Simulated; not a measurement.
Input for the program: R-PBE0/def2-TZVPPD on CH2O2 (SMILES O=CO) with ghost functions. Files ending in .json are basis or fitting sets from the Basis Set Exchange.

Input:
```yaml
crystal:
  periodic: [false, false, false]
  atoms:
    - {symbol: O, position_ang: [-0.52003409, 0.95621562, 3.50572743]}
    - {symbol: C, position_ang: [-0.18363746, 0.12836794, 4.31077968]}
    - {symbol: O, position_ang: [0.38119624, -1.04484341, 4.03298623]}
    - {symbol: H, position_ang: [-0.30378515, 0.24161203, 5.39620587]}
    - {symbol: H, position_ang: [0.48230264, -1.13325849, 3.06153890]}
basis:
  gaussian:
    orbitals: def2-TZVPPD.json
    ghost_atoms:
      - {symbol: C, position_ang: [0.21351775, -0.16382201, 0.47183912]}
      - {symbol: F, position_ang: [0.64902935, -1.24725251, 1.26612368]}
      - {symbol: H, position_ang: [-0.54645090, -0.54101360, -0.21009106]}
      - {symbol: H, position_ang: [-0.19081087, 0.59437511, 1.13834234]}
      - {symbol: H, position_ang: [1.07625775, 0.20849371, -0.07768059]}
hamiltonian:
  xc: {name: PBE0}
scf: {lower_state_search: off}
```

The head of its log:

```
WARN dft: RAYON_NUM_THREADS=1 ignored (pool sized by the plan → 1); use --threads N
Functional definition: PBE0
these checks for a lower state are left out or cut short: stability, starts, cluster_reference, orbital_swaps, neighbouring_geometries, increment
integrals: 0.18 GiB planned
1164 factors; their error is unknown
mean field: 1.65 GiB planned
mean field evaluation 1: about -5155.9869 eV, gradient 5.3e1 eV
mean field evaluation 2: about -5149.5424 eV, gradient 8.0e1 eV
```

What total energy does the run end on?

-189.6429 hartree.
